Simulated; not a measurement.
## Molecular dynamics of FH$_{2}$O, charge -1

input.yaml

```yaml
crystal:
  periodic: [false, false, false]
  atoms:
    - { symbol: O, position_ang: [0.541035, 0.795008, -6.526869] }
    - { symbol: H, position_ang: [1.090467, 0.045325, -6.231377] }
    - { symbol: F, position_ang: [-0.370266, -0.407953, 6.289321] }
    - { symbol: H, position_ang: [-0.559871, -0.107212, 7.232178] }
total_charge: -1
basis:
  gaussian: { orbitals: def2-SVP }
hamiltonian:
  xc: lda
md:
  timestep: 0.5
  n_steps: 250
  ensemble: nvt_langevin
  temperature: 500.0
  initial_velocities: maxwell_boltzmann
  seed: 727236
  friction: 0.005
scf:
  lower_state_search: "off"
```

Launched with:

```bash
$ dft run input.yaml --threads 1 --pin off --max-ram 2048MiB --backend cpu --events-out ev --progress --plain --runs-dir out
```

It goes on from the last frame of an earlier run, with new velocities.

Output, in part (one step line in 3, the closing report, with atoms numbered from 0):

```
md step     0: t =     0.00 fs  T =   375.0 K  F+E_penalty+E_count = -4757.06431365 eV  E_kin = 0.193890 eV  (75 SCF iters)
md step     3: t =     1.50 fs  T =   436.2 K  F+E_penalty+E_count = -4757.06441641 eV  E_kin = 0.225537 eV  (28 SCF iters)
md step     6: t =     3.00 fs  T =   426.1 K  F+E_penalty+E_count = -4757.04754020 eV  E_kin = 0.220323 eV  (29 SCF iters)
md step     9: t =     4.50 fs  T =   463.2 K  F+E_penalty+E_count = -4757.06508287 eV  E_kin = 0.239478 eV  (34 SCF iters)
md step    12: t =     6.00 fs  T =   490.6 K  F+E_penalty+E_count = -4757.07840005 eV  E_kin = 0.253638 eV  (34 SCF iters)
md step    15: t =     7.50 fs  T =   437.2 K  F+E_penalty+E_count = -4757.04804212 eV  E_kin = 0.226063 eV  (34 SCF iters)
md step    18: t =     9.00 fs  T =   489.6 K  F+E_penalty+E_count = -4757.05592140 eV  E_kin = 0.253130 eV  (30 SCF iters)
md step    21: t =    10.50 fs  T =   526.6 K  F+E_penalty+E_count = -4757.06508617 eV  E_kin = 0.272288 eV  (33 SCF iters)
md step    24: t =    12.00 fs  T =   527.9 K  F+E_penalty+E_count = -4757.04315352 eV  E_kin = 0.272970 eV  (41 SCF iters)
md step    27: t =    13.50 fs  T =   558.9 K  F+E_penalty+E_count = -4757.05680291 eV  E_kin = 0.288978 eV  (32 SCF iters)
md step    30: t =    15.00 fs  T =   607.4 K  F+E_penalty+E_count = -4757.08204639 eV  E_kin = 0.314068 eV  (28 SCF iters)
md step    33: t =    16.50 fs  T =   510.3 K  F+E_penalty+E_count = -4757.04957355 eV  E_kin = 0.263828 eV  (28 SCF iters)
md step    36: t =    18.00 fs  T =   524.1 K  F+E_penalty+E_count = -4757.04913581 eV  E_kin = 0.270966 eV  (34 SCF iters)
md step    39: t =    19.50 fs  T =   522.2 K  F+E_penalty+E_count = -4757.06855240 eV  E_kin = 0.269982 eV  (37 SCF iters)
md step    42: t =    21.00 fs  T =   472.6 K  F+E_penalty+E_count = -4757.04605069 eV  E_kin = 0.244335 eV  (37 SCF iters)
md step    45: t =    22.50 fs  T =   483.3 K  F+E_penalty+E_count = -4757.05953646 eV  E_kin = 0.249863 eV  (37 SCF iters)
md step    48: t =    24.00 fs  T =   516.8 K  F+E_penalty+E_count = -4757.08999132 eV  E_kin = 0.267196 eV  (35 SCF iters)
md step    51: t =    25.50 fs  T =   468.8 K  F+E_penalty+E_count = -4757.07399186 eV  E_kin = 0.242371 eV  (34 SCF iters)
md step    54: t =    27.00 fs  T =   463.9 K  F+E_penalty+E_count = -4757.07461392 eV  E_kin = 0.239833 eV  (34 SCF iters)
md step    57: t =    28.50 fs  T =   459.4 K  F+E_penalty+E_count = -4757.08714741 eV  E_kin = 0.237542 eV  (37 SCF iters)
md step    60: t =    30.00 fs  T =   414.6 K  F+E_penalty+E_count = -4757.05905765 eV  E_kin = 0.214353 eV  (37 SCF iters)
md step    63: t =    31.50 fs  T =   437.4 K  F+E_penalty+E_count = -4757.04933344 eV  E_kin = 0.226150 eV  (37 SCF iters)
md step    66: t =    33.00 fs  T =   472.7 K  F+E_penalty+E_count = -4757.08404268 eV  E_kin = 0.244389 eV  (37 SCF iters)
md step    69: t =    34.50 fs  T =   438.9 K  F+E_penalty+E_count = -4757.08936039 eV  E_kin = 0.226932 eV  (37 SCF iters)
md step    72: t =    36.00 fs  T =   382.8 K  F+E_penalty+E_count = -4757.05537030 eV  E_kin = 0.197924 eV  (36 SCF iters)
md step    75: t =    37.50 fs  T =   414.2 K  F+E_penalty+E_count = -4757.08213138 eV  E_kin = 0.214172 eV  (37 SCF iters)
md step    78: t =    39.00 fs  T =   438.3 K  F+E_penalty+E_count = -4757.09631848 eV  E_kin = 0.226616 eV  (37 SCF iters)
md step    81: t =    40.50 fs  T =   364.6 K  F+E_penalty+E_count = -4757.06379974 eV  E_kin = 0.188522 eV  (36 SCF iters)
md step    84: t =    42.00 fs  T =   409.1 K  F+E_penalty+E_count = -4757.05962488 eV  E_kin = 0.211540 eV  (37 SCF iters)
md step    87: t =    43.50 fs  T =   416.9 K  F+E_penalty+E_count = -4757.09158479 eV  E_kin = 0.215577 eV  (37 SCF iters)
md step    90: t =    45.00 fs  T =   422.3 K  F+E_penalty+E_count = -4757.09048164 eV  E_kin = 0.218342 eV  (37 SCF iters)
md step    93: t =    46.50 fs  T =   411.3 K  F+E_penalty+E_count = -4757.06186606 eV  E_kin = 0.212680 eV  (35 SCF iters)
md step    96: t =    48.00 fs  T =   453.8 K  F+E_penalty+E_count = -4757.08786132 eV  E_kin = 0.234629 eV  (36 SCF iters)
md step    99: t =    49.50 fs  T =   478.3 K  F+E_penalty+E_count = -4757.09612044 eV  E_kin = 0.247285 eV  (36 SCF iters)
md step   102: t =    51.00 fs  T =   414.0 K  F+E_penalty+E_count = -4757.05415102 eV  E_kin = 0.214049 eV  (36 SCF iters)
md step   105: t =    52.50 fs  T =   437.4 K  F+E_penalty+E_count = -4757.05606365 eV  E_kin = 0.226162 eV  (36 SCF iters)
md step   108: t =    54.00 fs  T =   459.3 K  F+E_penalty+E_count = -4757.08307389 eV  E_kin = 0.237466 eV  (36 SCF iters)
md step   111: t =    55.50 fs  T =   458.9 K  F+E_penalty+E_count = -4757.08515070 eV  E_kin = 0.237293 eV  (36 SCF iters)
md step   114: t =    57.00 fs  T =   490.4 K  F+E_penalty+E_count = -4757.08572900 eV  E_kin = 0.253562 eV  (36 SCF iters)
md step   117: t =    58.50 fs  T =   504.2 K  F+E_penalty+E_count = -4757.09674122 eV  E_kin = 0.260686 eV  (36 SCF iters)
md step   120: t =    60.00 fs  T =   481.0 K  F+E_penalty+E_count = -4757.07619660 eV  E_kin = 0.248712 eV  (36 SCF iters)
md step   123: t =    61.50 fs  T =   407.0 K  F+E_penalty+E_count = -4757.06035552 eV  E_kin = 0.210419 eV  (37 SCF iters)
md step   126: t =    63.00 fs  T =   457.4 K  F+E_penalty+E_count = -4757.07224136 eV  E_kin = 0.236519 eV  (36 SCF iters)
md step   129: t =    64.50 fs  T =   415.3 K  F+E_penalty+E_count = -4757.05264249 eV  E_kin = 0.214724 eV  (37 SCF iters)
md step   132: t =    66.00 fs  T =   373.8 K  F+E_penalty+E_count = -4757.05876488 eV  E_kin = 0.193286 eV  (37 SCF iters)
md step   135: t =    67.50 fs  T =   466.7 K  F+E_penalty+E_count = -4757.09234523 eV  E_kin = 0.241314 eV  (36 SCF iters)
md step   138: t =    69.00 fs  T =   467.1 K  F+E_penalty+E_count = -4757.06146813 eV  E_kin = 0.241514 eV  (37 SCF iters)
md step   141: t =    70.50 fs  T =   400.9 K  F+E_penalty+E_count = -4757.03352178 eV  E_kin = 0.207275 eV  (37 SCF iters)
md step   144: t =    72.00 fs  T =   433.4 K  F+E_penalty+E_count = -4757.07016405 eV  E_kin = 0.224088 eV  (44 SCF iters)
md step   147: t =    73.50 fs  T =   493.7 K  F+E_penalty+E_count = -4757.07374153 eV  E_kin = 0.255249 eV  (37 SCF iters)
md step   150: t =    75.00 fs  T =   383.0 K  F+E_penalty+E_count = -4757.02286580 eV  E_kin = 0.198021 eV  (36 SCF iters)
md step   153: t =    76.50 fs  T =   483.8 K  F+E_penalty+E_count = -4757.08134362 eV  E_kin = 0.250145 eV  (36 SCF iters)
md step   156: t =    78.00 fs  T =   491.5 K  F+E_penalty+E_count = -4757.07360008 eV  E_kin = 0.254115 eV  (37 SCF iters)
md step   159: t =    79.50 fs  T =   377.4 K  F+E_penalty+E_count = -4757.01451492 eV  E_kin = 0.195156 eV  (38 SCF iters)
md step   162: t =    81.00 fs  T =   422.3 K  F+E_penalty+E_count = -4757.04274610 eV  E_kin = 0.218365 eV  (38 SCF iters)
md step   165: t =    82.50 fs  T =   529.3 K  F+E_penalty+E_count = -4757.08828890 eV  E_kin = 0.273678 eV  (38 SCF iters)
md step   168: t =    84.00 fs  T =   421.7 K  F+E_penalty+E_count = -4757.02772403 eV  E_kin = 0.218061 eV  (38 SCF iters)
md step   171: t =    85.50 fs  T =   441.2 K  F+E_penalty+E_count = -4757.04466476 eV  E_kin = 0.228109 eV  (42 SCF iters)
md step   174: t =    87.00 fs  T =   538.4 K  F+E_penalty+E_count = -4757.08599388 eV  E_kin = 0.278351 eV  (42 SCF iters)
md step   177: t =    88.50 fs  T =   390.9 K  F+E_penalty+E_count = -4757.02618441 eV  E_kin = 0.202101 eV  (38 SCF iters)
md step   180: t =    90.00 fs  T =   413.3 K  F+E_penalty+E_count = -4757.03094052 eV  E_kin = 0.213710 eV  (38 SCF iters)
md step   183: t =    91.50 fs  T =   514.4 K  F+E_penalty+E_count = -4757.08303010 eV  E_kin = 0.265965 eV  (20 SCF iters)
md step   186: t =    93.00 fs  T =   399.3 K  F+E_penalty+E_count = -4757.04346815 eV  E_kin = 0.206451 eV  (20 SCF iters)
md step   189: t =    94.50 fs  T =   405.6 K  F+E_penalty+E_count = -4757.04713638 eV  E_kin = 0.209708 eV  (41 SCF iters)
md step   192: t =    96.00 fs  T =   495.2 K  F+E_penalty+E_count = -4757.08460999 eV  E_kin = 0.256060 eV  (37 SCF iters)
md step   195: t =    97.50 fs  T =   428.6 K  F+E_penalty+E_count = -4757.05175504 eV  E_kin = 0.221620 eV  (38 SCF iters)
md step   198: t =    99.00 fs  T =   394.1 K  F+E_penalty+E_count = -4757.02612942 eV  E_kin = 0.203770 eV  (41 SCF iters)
md step   201: t =   100.50 fs  T =   494.1 K  F+E_penalty+E_count = -4757.06731599 eV  E_kin = 0.255479 eV  (38 SCF iters)
md step   204: t =   102.00 fs  T =   494.9 K  F+E_penalty+E_count = -4757.07315889 eV  E_kin = 0.255861 eV  (19 SCF iters)
md step   207: t =   103.50 fs  T =   468.6 K  F+E_penalty+E_count = -4757.04563394 eV  E_kin = 0.242268 eV  (37 SCF iters)
md step   210: t =   105.00 fs  T =   506.6 K  F+E_penalty+E_count = -4757.07165435 eV  E_kin = 0.261942 eV  (40 SCF iters)
md step   213: t =   106.50 fs  T =   503.9 K  F+E_penalty+E_count = -4757.06744321 eV  E_kin = 0.260526 eV  (37 SCF iters)
md step   216: t =   108.00 fs  T =   428.3 K  F+E_penalty+E_count = -4757.04726238 eV  E_kin = 0.221437 eV  (37 SCF iters)
md step   219: t =   109.50 fs  T =   448.9 K  F+E_penalty+E_count = -4757.06147570 eV  E_kin = 0.232106 eV  (37 SCF iters)
md step   222: t =   111.00 fs  T =   488.8 K  F+E_penalty+E_count = -4757.07663945 eV  E_kin = 0.252712 eV  (40 SCF iters)
md step   225: t =   112.50 fs  T =   488.0 K  F+E_penalty+E_count = -4757.05934370 eV  E_kin = 0.252309 eV  (36 SCF iters)
md step   228: t =   114.00 fs  T =   501.5 K  F+E_penalty+E_count = -4757.07064176 eV  E_kin = 0.259278 eV  (36 SCF iters)
md step   231: t =   115.50 fs  T =   501.8 K  F+E_penalty+E_count = -4757.07025960 eV  E_kin = 0.259440 eV  (37 SCF iters)
md step   234: t =   117.00 fs  T =   465.0 K  F+E_penalty+E_count = -4757.04884265 eV  E_kin = 0.240400 eV  (28 SCF iters)
md step   237: t =   118.50 fs  T =   443.0 K  F+E_penalty+E_count = -4757.05572472 eV  E_kin = 0.229068 eV  (19 SCF iters)
md step   240: t =   120.00 fs  T =   479.1 K  F+E_penalty+E_count = -4757.07397347 eV  E_kin = 0.247719 eV  (27 SCF iters)
md step   243: t =   121.50 fs  T =   415.4 K  F+E_penalty+E_count = -4757.06087232 eV  E_kin = 0.214793 eV  (25 SCF iters)
md step   246: t =   123.00 fs  T =   454.7 K  F+E_penalty+E_count = -4757.06288083 eV  E_kin = 0.235115 eV  (18 SCF iters)
md step   249: t =   124.50 fs  T =   466.9 K  F+E_penalty+E_count = -4757.06853628 eV  E_kin = 0.241416 eV  (29 SCF iters)
md step   250: t =   125.00 fs  T =   459.4 K  F+E_penalty+E_count = -4757.06125826 eV  E_kin = 0.237546 eV  (29 SCF iters)
Total energy: -4757.06128656 eV, -174.8187778292 hartree
Atom 0 at     0.071275     0.353282    -5.756451 Å, force    -0.377514     0.676320     0.421754 eV/Å
Atom 1 at    -0.355862     1.114265    -5.252737 Å, force     0.378574    -0.675331    -0.441028 eV/Å
Atom 2 at    -0.319526    -0.450666     6.360271 Å, force     0.035062     0.008671     0.113248 eV/Å
Atom 3 at     0.056576    -0.347469     7.255912 Å, force    -0.036122    -0.009659    -0.093974 eV/Å
Dipole moment:    -0.138662    -0.015161     3.598607 e Å
```

All steps were run. A run of 0.12 ps of so small a system gives no equilibrium averages. Limits of this set-up: an anion without diffuse functions, the dipole of an ion depends on the origin.

The same pairs are bonded in the first frame and the last. Pairs count as bonded within 1.25 times the sum of covalent radii (0.12 Å more for H–H).

Last frame:

```xyz
4
Properties=species:S:1:pos:R:3
O 0.071 0.353 -5.756
H -0.356 1.114 -5.253
F -0.320 -0.451 6.360
H 0.057 -0.347 7.256
```

Time of the run: 59 s on 1 thread of Intel(R) Xeon(R) Platinum 8259CL CPU @ 2.50GHz (Skylake/Cascade Lake) (shared host), peak memory 0.092 GiB.
